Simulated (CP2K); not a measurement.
**BH (SMILES [BH]): IPEA1-xTB**

Aim: the energy change on altering one bond length of BH at IPEA1-xTB, from 2 runs. 

The results are computed with CP2K 2026.2.

1 further run of the same task is left out (it didn't finish).

## Step 1: Starting point

BH: 2 atoms, total charge 0, spin state singlet. SMILES: `[BH]`. Geometry: the measured bond length.

Bond lengths: B1–H2 1.232 Å.

## Step 2: Energy and gradient at IPEA1-xTB

job.inp

```
&GLOBAL
  PROJECT_NAME job
  RUN_TYPE ENERGY_FORCE
  PRINT_LEVEL MEDIUM
&END GLOBAL
&FORCE_EVAL
  METHOD Quickstep
  &DFT
    # Quickstep
    &QS
      METHOD XTB
      EPS_DEFAULT 1.0E-10
      &XTB
        GFN_TYPE TBLITE
        &TBLITE
          METHOD IPEA1
        &END TBLITE
        CHECK_ATOMIC_CHARGES F
      &END XTB
    &END QS
    # cluster boundary conditions
    &POISSON
      PERIODIC NONE
      POISSON_SOLVER ANALYTIC
    &END POISSON
    &SCF
      SCF_GUESS ATOMIC
      EPS_SCF 1.0E-07
      MAX_SCF 150
      ADDED_MOS 8
      &DIAGONALIZATION
        ALGORITHM STANDARD
      &END DIAGONALIZATION
      &MIXING
        METHOD DIRECT_P_MIXING
        ALPHA 0.4
      &END MIXING
      &SMEAR ON
        METHOD FERMI_DIRAC
        ELECTRONIC_TEMPERATURE [K] 300
      &END SMEAR
    &END SCF
    &PRINT
      &MOMENTS
        PERIODIC F
        REFERENCE COM
        MAX_MOMENT 1
      &END MOMENTS
      &MO ON
        ENERGIES T
        OCCUPATION_NUMBERS T
        NDIGITS 6
        &EACH
          QS_SCF 0
        &END EACH
        ADD_LAST NUMERIC
      &END MO
      &HIRSHFELD OFF
      &END HIRSHFELD
    &END PRINT
  &END DFT
  # atoms, cell and kinds
  &SUBSYS
    # box in angstrom
    &CELL
      ABC 12 12 13.2
      PERIODIC NONE
    &END CELL
    &COORD
      SCALED T
      B    0.50000000   0.50000000   0.45331818
      H    0.50000000   0.50000000   0.54668182
    &END COORD
  &END SUBSYS
  # extra output
  &PRINT
    &FORCES ON
    &END FORCES
  &END PRINT
&END FORCE_EVAL
```

On the command line:

```sh
OMP_NUM_THREADS=1 cp2k.psmp -i job.inp > job.out 2>&1
```

Standard output:

```text
CP2K| version string:                                       CP2K version 2026.2
[...]
 GLOBAL| Method name                                                        CP2K
[...]
 GLOBAL| Run type                                                   ENERGY_FORCE
[...]
                             - Atoms:                                          2
[...]
                             - Spherical basis functions:                      7
[...]
 Number of electrons:                                                          4
[...]
  *** SCF run converged in     8 steps ***
[...]
  Fermi energy:                                                -0.34059264734423
[...]
 TB_DIPOLE| Moment [Debye]          0.00000000       0.00000000      -0.65028592
 TB_DIPOLE| Derivative [a.u.]       0.00000000       0.00000000       0.00000000
[...]
 ENERGY| Total FORCE_EVAL ( QS ) energy [hartree]             -1.884200514083274
 FORCES| Atomic forces [hartree/bohr]
 FORCES|   Atom     x               y               z               |f|
 FORCES|      1  1.03966465E-16 -0.00000000E+00  1.33152273E-02   1.33152273E-02
 FORCES|      2 -1.03966465E-16 -0.00000000E+00 -1.33152273E-02   1.33152273E-02
 FORCES| Sum     0.00000000E+00  0.00000000E+00  0.00000000E+00
 FORCES| Total atomic force                                       0.00000000E+00
[...]
```

Run time: 1.1 s. Hardware: 1 thread of Intel Xeon Platinum 8488C (Sapphire Rapids), shared host; peak memory 0.19 GiB.

## Step 3: The distorted shape

mol.inp

```
&GLOBAL
  PROJECT mol
  RUN_TYPE ENERGY_FORCE
  PRINT_LEVEL MEDIUM
&END

&FORCE_EVAL
  METHOD Quickstep
  &DFT
    &QS
      METHOD XTB
      EPS_DEFAULT 1.0E-10
      &XTB
        GFN_TYPE TBLITE
        &TBLITE
          METHOD IPEA1
        &END
        CHECK_ATOMIC_CHARGES F
      &END
    &END
    &POISSON
      PERIODIC NONE
      POISSON_SOLVER ANALYTIC
    &END
    &SCF
      SCF_GUESS ATOMIC
      EPS_SCF 1.0E-07
      MAX_SCF 150
      ADDED_MOS 8
      &DIAGONALIZATION
        ALGORITHM STANDARD
      &END
      &MIXING
        METHOD DIRECT_P_MIXING
        ALPHA 0.4
      &END
      &SMEAR ON
        METHOD FERMI_DIRAC
        ELECTRONIC_TEMPERATURE [K] 300
      &END
    &END
    &PRINT
      &MOMENTS
        PERIODIC F
        REFERENCE COM
        MAX_MOMENT 1
      &END
      &MO ON
        ENERGIES T
        OCCUPATION_NUMBERS T
        NDIGITS 6
        &EACH
          QS_SCF 0
        &END
        ADD_LAST NUMERIC
      &END
      &HIRSHFELD OFF
      &END
    &END
  &END
  &SUBSYS
    &CELL
      ABC 12 12 13.5
      PERIODIC NONE
    &END
    &COORD
      SCALED T
      B    0.50143125   0.49923225   0.44389630
      H    0.49856875   0.50076775   0.55610370
    &END
  &END
  &PRINT
    &FORCES ON
    &END
  &END
&END
```

On the command line:

```sh
OMP_NUM_THREADS=1 cp2k.psmp -i mol.inp > mol.out 2>&1
```

Standard output:

```text
CP2K| version string:                                       CP2K version 2026.2
[...]
 GLOBAL| Method name                                                        CP2K
[...]
 GLOBAL| Run type                                                   ENERGY_FORCE
[...]
                             - Atoms:                                          2
[...]
                             - Spherical basis functions:                      7
[...]
 Number of electrons:                                                          4
[...]
  *** SCF run converged in     7 steps ***
[...]
  Fermi energy:                                                -0.33988536246537
[...]
 TB_DIPOLE| Moment [Debye]          0.02097545      -0.01125164      -0.92499607
 TB_DIPOLE| Derivative [a.u.]       0.00000000       0.00000000       0.00000000
[...]
 ENERGY| Total FORCE_EVAL ( QS ) energy [hartree]             -1.850455009967334
 FORCES| Atomic forces [hartree/bohr]
 FORCES|   Atom     x               y               z               |f|
 FORCES|      1 -2.06550873E-03  1.10797857E-03  9.10868246E-02   9.11169773E-02
 FORCES|      2  2.06550873E-03 -1.10797857E-03 -9.10868246E-02   9.11169773E-02
 FORCES| Sum     0.00000000E+00  0.00000000E+00  0.00000000E+00
 FORCES| Total atomic force                                       0.00000000E+00
[...]
```

It took 1 s on 1 thread of Intel Xeon Platinum 8488C (Sapphire Rapids), shared host; peak memory 0.19 GiB.

## Step 4: Summary of results

At IPEA1-xTB:

| quantity | value |
| --- | --- |
| first shape: total energy | -1.88420 Eh |
| first shape: dipole moment (from atomic charges alone) | 0.65 D |
| first shape: HOMO energy | -11.35 eV |
| first shape: LUMO energy | -8.32 eV |
| first shape: HOMO–LUMO gap | 3.03 eV |
| first shape: largest force on an atom | 0.685 eV/Å |
| distorted shape: total energy | -1.85046 Eh |
| distorted shape: dipole moment (from atomic charges alone) | 0.93 D |
| distorted shape: HOMO energy | -11.43 eV |
| distorted shape: LUMO energy | -8.30 eV |
| distorted shape: HOMO–LUMO gap | 3.13 eV |
| distorted shape: largest force on an atom | 4.685 eV/Å |
| energy change with the B1–H2 bond stretched from 1.232 to 1.515 Å | 0.918 eV |

What this shows: With the B1–H2 bond stretched from 1.232 to 1.515 Å the energy rises by 0.92 eV (21.2 kcal/mol). The first shape isn't relaxed at this level, so the change isn't measured from a minimum. The largest force (first shape) is 0.68 eV/Å: the shape isn't a stationary point for this species at this level. The dipole (first shape) comes from point charges on the atoms alone, without atomic dipoles, so it is partial. The dipole (distorted shape) comes from point charges on the atoms alone, without atomic dipoles, so it is partial.
